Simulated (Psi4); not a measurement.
# AlH5O (Al(H2O)H3) at wB97M-V/STO-3G (sweep point 1)

Aim: the vertical electron affinity of AlH5O (Al(H2O)H3) at wB97M-V/STO-3G (sweep point 1), from 2 runs. 

The calculation is run with Psi4 1.11.

## (1) Starting point

AlH5O: 7 atoms, total charge 0, spin state singlet. As SMILES, `[H][Al]([H])([H])<-[OH2]`. The shape comes from GFN2-xTB, which is rough for such elements, and wasn't checked as a minimum.

Bond lengths: Al1–O2 1.891 Å, O2–H3 0.965 Å, O2–H4 0.964 Å, Al1–H5 1.572 Å, Al1–H6 1.570 Å, Al1–H7 1.574 Å. Angles: Al1–O2–H3 124.8°, Al1–O2–H4 123.3°, O2–Al1–H5 95.5°, O2–Al1–H6 100.8°, O2–Al1–H7 95.1°, H3–O2–H4 111.4°, H5–Al1–H6 117.6°, H5–Al1–H7 120.1°, H6–Al1–H7 117.8°.

## (2) A single-point energy at wB97M-V/STO-3G (sweep point 1)

input.inp reads:

```
memory 1.6 GB

molecule mol {
  0 1
  Al     0.07213085    -0.11963856    -1.65917954
  O     -0.04712977     0.07201746     1.90684704
  H     -1.38838178    -0.60371081     2.94009260
  H      1.11108337     1.07370459     2.89371872
  H      3.03716783    -0.07579691    -1.84888914
  H     -1.39034710     2.35418301    -2.39906401
  H     -1.39452339    -2.70075878    -1.83352567
  units bohr
  symmetry c1
}

set {
  puream               true
  scf_type             pk
  dft_radial_points    99
  dft_spherical_points 590
}

energy("wb97m-v/STO-3G")
```

Command:

```console
$ psi4 -i input.inp -o input.out -n 1
```

input.out:

```text
[...]
  Running in c1 symmetry.
[...]
  Nuclear repulsion =   63.207489970542454
[...]
  Multiplicity = 1
[...]
  Nalpha       = 13
  Nbeta        = 13
[...]
    Number of basis functions: 19
[...]
   @RKS iter   1:  -316.61234692434016   -1.69250e+00   1.04766e-02 ADIIS/DIIS
[...]
   @RKS iter   7:  -316.64853612834827   -6.92114e-09   2.55563e-07 DIIS
[...]
    Orbital Energies [Eh]
    ---------------------
    Doubly Occupied:
       1A    -55.594356     2A    -19.205468     3A     -4.028562
       4A     -2.482597     5A     -2.475661     6A     -2.475482
       7A     -1.177709     8A     -0.678452     9A     -0.555946
      10A     -0.402851    11A     -0.357521    12A     -0.246881
      13A     -0.238770
[...]
  @RKS Final Energy:  -316.64853612834827
   => Energetics <=
    Nuclear Repulsion Energy =             63.2074899705424542
    One-Electron Energy =                -566.3630980141709870
    Two-Electron Energy =                 208.0288675544750561
    DFT Exchange-Correlation Energy =     -21.6313992412514189
    Empirical Dispersion Energy =           0.0000000000000000
    VV10 Nonlocal Energy =                  0.1096036020566873
    Total Energy =                       -316.6485361283482121
[...]
 Multipole Moments:
 ------------------------------------------------------------------------------------
     Multipole            Electronic (a.u.)      Nuclear  (a.u.)        Total (a.u.)
 ------------------------------------------------------------------------------------
 L = 1.  Multiply by 2.5417464519 to convert [e a0] to [Debye]
 Dipole X            :         -0.0206272           -0.0963490           -0.1169763
 Dipole Y            :          0.0332996            0.1666711            0.1999707
 Dipole Z            :          0.6834114            1.2985805            1.9819919
 Magnitude           :                                                    1.9954858
[...]
```

Wall time 47 s (1 thread of Intel Xeon Platinum 8488C (Sapphire Rapids), shared host); peak memory 0.73 GiB.

## (3) The doublet anion, same level

job.inp reads:

```
memory 1600 MB

molecule m {
  -1 2
  Al     0.07213085    -0.11963856    -1.65917954
  O     -0.04712977     0.07201746     1.90684704
  H     -1.38838178    -0.60371081     2.94009260
  H      1.11108337     1.07370459     2.89371872
  H      3.03716783    -0.07579691    -1.84888914
  H     -1.39034710     2.35418301    -2.39906401
  H     -1.39452339    -2.70075878    -1.83352567
  units bohr
  symmetry c1
}

set basis STO-3G
set reference uks
set puream true
set scf_type pk
set dft_radial_points 99
set dft_spherical_points 590
set maxiter 150

energy("wb97m-v")
```

Command:

```console
$ psi4 job.inp job.out -n 1
```

job.out:

```text
[...]
  Running in c1 symmetry.
[...]
  Nuclear repulsion =   63.207489970542454
[...]
  Multiplicity = 2
[...]
  Nalpha       = 14
  Nbeta        = 13
[...]
    Number of basis functions: 19
[...]
   @UKS iter   1:  -316.25011380796877   -1.33027e+00   1.07714e-02 DIIS/ADIIS
[...]
   @UKS iter   9:  -316.29615497668402   -4.34443e-09   3.20762e-07 DIIS
[...]
   @S^2 Observed:                7.524023806E-01
[...]
    Orbital Energies [Eh]
    ---------------------
    Alpha Occupied:
       1A    -55.279009     2A    -18.766209     3A     -3.728405
       4A     -2.182089     5A     -2.177318     6A     -2.177253
       7A     -0.801078     8A     -0.309995     9A     -0.222766
      10A     -0.104321    11A     -0.048064    12A     -0.015437
      13A      0.008113    14A      0.387173
    Alpha Virtual:
      15A      0.659587    16A      0.807492    17A      0.813326
      18A      0.869533    19A      0.887483
    Beta Occupied:
[...]
  @UKS Final Energy:  -316.29615497668402
   => Energetics <=
    Nuclear Repulsion Energy =             63.2074899705424542
    One-Electron Energy =                -574.2379209318997937
    Two-Electron Energy =                 216.5541864571376038
    DFT Exchange-Correlation Energy =     -21.9327744720972966
    Empirical Dispersion Energy =           0.0000000000000000
    VV10 Nonlocal Energy =                  0.1128639996330224
    Total Energy =                       -316.2961549766840221
[...]
 Multipole Moments:
 ------------------------------------------------------------------------------------
     Multipole            Electronic (a.u.)      Nuclear  (a.u.)        Total (a.u.)
 ------------------------------------------------------------------------------------
 L = 1.  Multiply by 2.5417464519 to convert [e a0] to [Debye]
 Dipole X            :          0.0855451           -0.0963490           -0.0108040
 Dipole Y            :         -0.1358695            0.1666711            0.0308016
 Dipole Z            :         -0.7790744            1.2985805            0.5195061
 Magnitude           :                                                    0.5205305
[...]
```

Run time: 60 s. Hardware: 1 thread of Intel Xeon Platinum 8488C (Sapphire Rapids), shared host; peak memory 0.73 GiB.

## (4) What came out

At wB97M-V/STO-3G (sweep point 1):

| quantity | value |
| --- | --- |
| singlet AlH5O: total energy | -316.64854 Eh |
| singlet AlH5O: dipole moment | 5.07 D |
| singlet AlH5O: HOMO energy | -6.50 eV |
| singlet AlH5O: LUMO energy | 8.57 eV |
| singlet AlH5O: HOMO–LUMO gap | 15.07 eV |
| doublet anion: total energy | -316.29615 Eh |
| doublet anion: HOMO energy (highest over α and β) | 10.54 eV |
| doublet anion: LUMO energy (lowest over α and β) | 17.93 eV |
| doublet anion: ⟨S²⟩ | 0.752 |
| vertical electron affinity (to the doublet anion) | -9.589 eV |

What this shows: The anion lies 9.59 eV (925 kJ/mol) above the neutral: the electron isn't bound at this level, and such a value depends on the basis. Without diffuse functions anions come out too high. In a minimal basis such a difference can be off by several eV, whatever the method. The HOMO (doublet anion) lies at positive energy, 10.54 eV; only total energies tell whether the electron is bound.
